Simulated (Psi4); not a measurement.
# B3LYP/6-31G(d) (spherical functions) run of CH3BO (Borane carbonyl)

Aim: the vertical ionisation energy of CH3BO (Borane carbonyl) at B3LYP/6-31G* (spherical functions), from 2 runs. 

The calculation is run with Psi4 1.11.

1 further run of the same task is left out (set aside as unsound or not needed). Runs told in other sessions of the task aren't counted.

**1. Starting point**

CH3BO has 6 atoms, charge 0, and is taken as a singlet. As SMILES, `[BH3-]C#[O+]`. The coordinates come from a PBE0-D4/def2-TZVP relaxation.

Bond lengths: B1–C2 1.512 Å, C2–O3 1.127 Å, B1–H4 1.209 Å, B1–H5 1.209 Å, B1–H6 1.209 Å. Angles: B1–C2–O3 179.9°, C2–B1–H4 104.6°, C2–B1–H5 104.5°, C2–B1–H6 104.5°, H4–B1–H5 113.9°, H4–B1–H6 113.9°, H5–B1–H6 113.9°.

**2. A single-point energy at B3LYP/6-31G(d) (spherical functions)**

The input, calc.inp:

```
memory 2.2 GB

molecule molecule1 {
  B     -0.51997704     0.79317475    -0.37777515
  C      0.93386486    -1.42802824     0.67888411
  O      2.01883221    -3.08240787     1.46703219
  H     -2.71580100     0.22999857    -0.09509102
  H      0.13141155     0.91674394    -2.56398041
  H      0.15166942     2.57048106     0.89093028
  units au
  symmetry c1
  no_reorient
  no_com
}

set {
  basis 6-31G*
  puream true
  e_convergence 1e-09
  d_convergence 1e-08
  scf_type pk
  dft_radial_points 99
  dft_spherical_points 590
}

E, wfn = energy("b3lyp", return_wfn=True)
oeprop(wfn, "MULLIKEN_CHARGES", "MAYER_INDICES", "QUADRUPOLE", title="B3LYP")
```

The run is started by

```sh
psi4 -n 1 calc.inp calc.out
```

calc.out, cut to the lines that bear on the results:

```text
[...]
  Running in c1 symmetry.
[...]
  Nuclear repulsion =   56.830250529776478
[...]
  Multiplicity = 1
[...]
  Nalpha       = 11
  Nbeta        = 11
[...]
    Number of basis functions: 48
[...]
   @RKS iter   1:  -139.84422210512849   -4.36393e-01   9.70643e-03 ADIIS/DIIS
[...]
   @RKS iter  10:  -139.96789001477646   -6.53699e-13   1.54309e-09 DIIS
[...]
    Orbital Energies [Eh]
    ---------------------
    Doubly Occupied:
       1A    -19.285837     2A    -10.356760     3A     -6.704701
       4A     -1.200165     5A     -0.658246     6A     -0.565429
       7A     -0.511062     8A     -0.511058     9A     -0.396594
      10A     -0.337353    11A     -0.337348
[...]
  @RKS Final Energy:  -139.96789001477646
   => Energetics <=
    Nuclear Repulsion Energy =             56.8302505297764782
    One-Electron Energy =                -300.7407408129380428
    Two-Electron Energy =                 119.4117084511480016
    DFT Exchange-Correlation Energy =     -15.4691081827629180
    Empirical Dispersion Energy =           0.0000000000000000
    VV10 Nonlocal Energy =                  0.0000000000000000
    Total Energy =                       -139.9678900147764580
[...]
 Multipole Moments:
 ------------------------------------------------------------------------------------
     Multipole            Electronic (a.u.)      Nuclear  (a.u.)        Total (a.u.)
 ------------------------------------------------------------------------------------
 L = 1.  Multiply by 2.5417464519 to convert [e a0] to [Debye]
 Dipole X            :        -16.4127298           16.7212416            0.3085118
 Dipole Y            :         25.0725204          -25.5443351           -0.4718146
 Dipole Z            :        -11.9282614           12.1525453            0.2242839
 Magnitude           :                                                    0.6067057
 L = 2.  Multiply by 1.3450342976 to convert [e a0^2] to [Debye ang]
 Quadrupole XX       :        -60.5677071           46.6058177          -13.9618894
 Quadrupole XY       :         60.4239670          -59.9608862            0.4630808
[...]
  Mulliken Charges: (a.u.)
   Center  Symbol    Alpha    Beta     Spin     Total
       1     B     2.63854  2.63854  0.00000 -0.27708
       2     C     2.78144  2.78144  0.00000  0.43713
       3     O     4.08969  4.08969  0.00000 -0.17939
       4     H     0.49676  0.49676  0.00000  0.00649
       5     H     0.49677  0.49677  0.00000  0.00645
       6     H     0.49680  0.49680  0.00000  0.00640
   Total alpha = 11.00000, Total beta = 11.00000, Total charge = -0.00000
  Mayer Bond Indices:
[...]
```

Wall time 7.2 s (1 thread of AMD EPYC 7R43 (Zen 3), shared host); peak memory 0.66 GiB.

**3. The doublet cation: energy and forces at UB3LYP/6-31G(d) (spherical functions)**

The input, calc.in:

```
memory 2200 MB

molecule {
  1 2
  B     -0.275160     0.419730    -0.199910
  C      0.494180    -0.755680     0.359250
  O      1.068320    -1.631140     0.776320
  H     -1.437140     0.121710    -0.050320
  H      0.069540     0.485120    -1.356800
  H      0.080260     1.360240     0.471460
  symmetry c1
  no_reorient
  no_com
}

set basis 6-31G*
set reference uks
set puream true
set e_convergence 1e-09
set d_convergence 1e-08
set scf_type pk
set dft_radial_points 99
set dft_spherical_points 590
set maxiter 100

energy_value, wavefunction = gradient('b3lyp', return_wfn=True)
oeprop(wavefunction, 'LOWDIN_CHARGES', 'MAYER_INDICES', 'WIBERG_LOWDIN_INDICES')
```

The run is started by

```sh
psi4 -i calc.in -o calc.out -n 1
```

calc.out, cut to the lines that bear on the results:

```text
[...]
  Running in c1 symmetry.
[...]
  Nuclear repulsion =   56.830250486033535
[...]
  Multiplicity = 2
[...]
  Nalpha       = 11
  Nbeta        = 10
[...]
    Number of basis functions: 48
[...]
   @UKS iter   1:  -139.47091249086137   -6.30830e-02   6.40637e-03 DIIS/ADIIS
[...]
   @UKS iter  20:  -139.52159603240781   -8.24230e-13   1.51700e-09 DIIS
[...]
   @S^2 Observed:                7.580510142E-01
[...]
  @UKS Final Energy:  -139.52159603240781
   => Energetics <=
    Nuclear Repulsion Energy =             56.8302504860335347
    One-Electron Energy =                -294.4967159612901924
    Two-Electron Energy =                 113.3289832613399142
    DFT Exchange-Correlation Energy =     -15.1841138184910971
    Empirical Dispersion Energy =           0.0000000000000000
    VV10 Nonlocal Energy =                  0.0000000000000000
    Total Energy =                       -139.5215960324078139
  UHF NO Occupations:
  HONO-2 :    9  A 1.9990878
  HONO-1 :   10  A 1.9976859
[...]
 Multipole Moments:
 ------------------------------------------------------------------------------------
     Multipole            Electronic (a.u.)      Nuclear  (a.u.)        Total (a.u.)
 ------------------------------------------------------------------------------------
 L = 1.  Multiply by 2.5417464519 to convert [e a0] to [Debye]
 Dipole X            :        -16.4734729           16.7212416            0.2477688
 Dipole Y            :         25.4307853          -25.5443351           -0.1135498
 Dipole Z            :        -11.8985247           12.1525453            0.2540206
 Magnitude           :                                                    0.3725713
[...]
  -Total Gradient:
     Atom            X                  Y                   Z
    ------   -----------------  -----------------  -----------------
       1        0.018800114225     0.056519157883     0.037368850713
       2       -0.014522009433     0.030975312613    -0.008124950279
       3       -0.001441748012     0.001904541432    -0.001140865999
       4        0.012137542040    -0.016503724503    -0.024252850446
       5       -0.020103456420    -0.024318804805     0.003730232369
       6        0.005129442641    -0.048576364371    -0.007580449658
[...]
```

Run time: 21 s. Hardware: 1 thread of AMD EPYC 7R43 (Zen 3), shared host; peak memory 0.65 GiB.

**4. Results**

Level: B3LYP/6-31G* (spherical functions).

| quantity | value |
| --- | --- |
| singlet CH3BO: total energy | -139.96789 Eh |
| singlet CH3BO: dipole moment | 1.54 D |
| singlet CH3BO: HOMO energy | -9.18 eV |
| singlet CH3BO: LUMO energy | -1.41 eV |
| singlet CH3BO: HOMO–LUMO gap | 7.77 eV |
| doublet cation: total energy | -139.52160 Eh |
| doublet cation: HOMO energy (highest over α and β) | -16.87 eV |
| doublet cation: LUMO energy (lowest over α and β) | -15.07 eV |
| doublet cation: ⟨S²⟩ | 0.758 |
| doublet cation: largest force on an atom | 3.616 eV/Å |
| vertical ionisation energy (to the doublet cation) | 12.144 eV |

**Reading.** The vertical ionisation energy comes to 12.14 eV (1172 kJ/mol). The negative HOMO energy of the first species, 9.18 eV, lies 2.96 eV below that difference.
